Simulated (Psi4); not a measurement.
**B2H4Cl− (SMILES B[BH2-]Cl) at U-wB97/def2-SV(P) (density fitting, stability analysis check)**

Aim: the vertical ionisation energy of B2H4Cl− at U-wB97/def2-SV(P) (density fitting, stability analysis check), from 2 runs. The job is set up through a Python script.

The results are computed with Psi4 1.11.

4 further runs of the same task are left out: 4 set aside as unsound or not needed.

**1. The system as given**

B2H4Cl− has 7 atoms, charge -1, and is taken as a singlet. SMILES: `B[BH2-]Cl`. The shape is that of a GFN2-xTB optimisation.

Bond lengths: B1–B2 1.668 Å, B2–Cl3 1.942 Å, B1–H4 1.187 Å, B1–H5 1.193 Å, B2–H6 1.214 Å, B2–H7 1.214 Å. Angles: B1–B2–Cl3 113.1°, B1–B2–H6 113.6°, B1–B2–H7 113.5°, Cl3–B2–H6 103.6°, Cl3–B2–H7 103.7°, B2–B1–H4 127.5°, B2–B1–H5 119.9°, H6–B2–H7 108.4°, H4–B1–H5 112.6°.

**2. The stability of the SCF solution at U-wB97/def2-SV(P) (density fitting, stability analysis check)**

calc.py

```python
import psi4

psi4.set_memory(1600000000)
psi4.set_num_threads(1)
psi4.core.set_output_file('run.log', False)

geom = psi4.geometry("""
-1 1
B     -1.57327259    -0.19405598    -1.08664921
B      1.02336229     0.39771176     0.60051717
Cl     2.14744697    -2.48241983     2.57594237
H     -2.72817871    -2.11475471    -1.18926134
H     -2.46418397     1.42190553    -2.38090374
H      0.74428753     2.05205360     2.16568283
H      2.85055737     0.91955963    -0.68534697
units au
""")

psi4.set_options({
    'basis': 'def2-SV(P)',
    'reference': 'uks',
    'scf_type': 'df',
    'stability_analysis': 'check',
})

result = psi4.energy('wb97', molecule=geom)
print('E =', round(result, 9))
```

Launch:

```sh
python calc.py
```

run.log:

```text
[...]
  Running in c1 symmetry.
[...]
  Nuclear repulsion =   72.362751442691305
[...]
  Multiplicity = 1
[...]
  Nalpha       = 16
  Nbeta        = 16
[...]
    Number of basis functions: 54
[...]
   @DF-UKS iter   1:  -512.04871248262850   -8.23778e-01   6.15021e-03 ADIIS/DIIS
[...]
   @DF-UKS iter   8:  -512.13146893954240   -3.37183e-08   4.58506e-07 DIIS
[...]
   @S^2 Observed:                4.618527782E-14
[...]
    Orbital Energies [Eh]
    ---------------------
    Alpha Occupied:
       1A   -100.630726     2A     -9.129002     3A     -6.944592
       4A     -6.938156     5A     -6.938143     6A     -6.551299
       7A     -6.501708     8A     -0.691326     9A     -0.463827
      10A     -0.379703    11A     -0.279397    12A     -0.248760
      13A     -0.220858    14A     -0.210048    15A     -0.156747
      16A     -0.143372
    Alpha Virtual:
      17A      0.231830    18A      0.379785    19A      0.419575
      20A      0.458271    21A      0.463908    22A      0.464702
      23A      0.488653    24A      0.499459    25A      0.557327
[...]
  @DF-UKS Final Energy:  -512.13146893954240
   => Energetics <=
    Nuclear Repulsion Energy =             72.3627514426913052
    One-Electron Energy =                -855.1275472737640939
    Two-Electron Energy =                 302.3081937630726657
    DFT Exchange-Correlation Energy =     -31.6748668715422994
    Empirical Dispersion Energy =           0.0000000000000000
    VV10 Nonlocal Energy =                  0.0000000000000000
    Total Energy =                       -512.1314689395424011
[...]
 Multipole Moments:
 ------------------------------------------------------------------------------------
     Multipole            Electronic (a.u.)      Nuclear  (a.u.)        Total (a.u.)
 ------------------------------------------------------------------------------------
 L = 1.  Multiply by 2.5417464519 to convert [e a0] to [Debye]
 Dipole X            :          2.1526904           -2.0974390            0.0552514
 Dipole Y            :         -3.5653962            2.8917175           -0.6736787
 Dipole Z            :          3.0120757           -2.7035632            0.3085125
 Magnitude           :                                                    0.7430180
[...]
```

Standard output:

```text
E = -512.13146894
```

It took 9.9 s on 1 thread of Intel Xeon 6975P-C (Granite Rapids), shared host; peak memory 0.44 GiB.

**3. Doublet neutral B2H4Cl at the same level**

b2clh4.xyz

```xyz
7
B2ClH4
B     -0.832540    -0.102690    -0.575030
B      0.541540     0.210460     0.317780
Cl     1.136380    -1.313640     1.363130
H     -1.443690    -1.119080    -0.629330
H     -1.303990     0.752440    -1.259920
H      0.393860     1.085900     1.146030
H      1.508450     0.486610    -0.362670
```

calc.py

```python
import psi4

psi4.set_memory('1600 MB')
psi4.set_num_threads(1)
psi4.core.set_output_file('run.log', False)

with open('b2clh4.xyz') as f:
    atoms = ''.join(f.readlines()[2:])
molecule = psi4.geometry('0 2\n' + atoms + '')

options = {'basis': 'def2-SV(P)', 'reference': 'uks', 'scf_type': 'df', 'stability_analysis': 'check'}
psi4.set_options(options)

result = psi4.energy("wb97", molecule=molecule)
print(f'wb97 energy: {result:.10f} Eh')
```

Launch:

```sh
python calc.py
```

run.log:

```text
[...]
  Running in c1 symmetry.
[...]
  Nuclear repulsion =   72.362751399313353
[...]
  Multiplicity = 2
[...]
  Nalpha       = 16
  Nbeta        = 15
[...]
    Number of basis functions: 54
[...]
   @DF-UKS iter   1:  -511.95054796326082   -7.25614e-01   3.83379e-03 DIIS/ADIIS
[...]
   @DF-UKS iter  11:  -511.98927970771780   -4.49775e-08   7.00959e-07 DIIS
[...]
   @S^2 Observed:                7.559094673E-01
[...]
    Orbital Energies [Eh]
    ---------------------
    Alpha Occupied:
       1A   -100.924669     2A     -9.420230     3A     -7.237087
       4A     -7.233686     5A     -7.226781     6A     -6.818946
       7A     -6.771174     8A     -0.971157     9A     -0.723293
      10A     -0.620408    11A     -0.524014    12A     -0.503348
      13A     -0.494193    14A     -0.461019    15A     -0.429223
      16A     -0.415877
    Alpha Virtual:
      17A      0.011353    18A      0.147214    19A      0.231414
      20A      0.246810    21A      0.254532    22A      0.266143
      23A      0.295456    24A      0.307014    25A      0.343023
[...]
  @DF-UKS Final Energy:  -511.98927970771780
   => Energetics <=
    Nuclear Repulsion Energy =             72.3627513993133533
    One-Electron Energy =                -846.8534999003711619
    Two-Electron Energy =                 294.0071012071556993
    DFT Exchange-Correlation Energy =     -31.5056324138156256
    Empirical Dispersion Energy =           0.0000000000000000
    VV10 Nonlocal Energy =                  0.0000000000000000
    Total Energy =                       -511.9892797077177988
[...]
 Multipole Moments:
 ------------------------------------------------------------------------------------
     Multipole            Electronic (a.u.)      Nuclear  (a.u.)        Total (a.u.)
 ------------------------------------------------------------------------------------
 L = 1.  Multiply by 2.5417464519 to convert [e a0] to [Debye]
 Dipole X            :          1.7237861           -2.0974390           -0.3736529
 Dipole Y            :         -2.8000562            2.8917174            0.0916613
 Dipole Z            :          2.3899271           -2.7035632           -0.3136361
 Magnitude           :                                                    0.4963728
[...]
```

The script printed:

```text
wb97 energy: -511.9892797077 Eh
```

It took 11 s on 1 thread of Intel Xeon 6975P-C (Granite Rapids), shared host; peak memory 0.44 GiB.

**4. What came out**

At U-wB97/def2-SV(P) (density fitting, stability analysis check):

| quantity | value |
| --- | --- |
| singlet B2H4Cl−: total energy | -512.13147 Eh |
| singlet B2H4Cl−: HOMO energy | -3.90 eV |
| singlet B2H4Cl−: LUMO energy | 6.31 eV |
| singlet B2H4Cl−: HOMO–LUMO gap (to an unbound level, set by the basis) | 10.21 eV |
| doublet neutral B2H4Cl: total energy | -511.98928 Eh |
| doublet neutral B2H4Cl: dipole moment | 1.26 D |
| doublet neutral B2H4Cl: HOMO energy (highest over α and β) | -11.03 eV |
| doublet neutral B2H4Cl: LUMO energy (lowest over α and β) | -3.81 eV |
| doublet neutral B2H4Cl: ⟨S²⟩ | 0.756 |
| vertical detachment energy (to the doublet neutral) | 3.869 eV |

In words: Removing an electron at fixed nuclei costs 3.87 eV (89 kcal/mol). −ε(HOMO) before ionisation, 3.90 eV, is 0.03 eV above this ionisation energy.
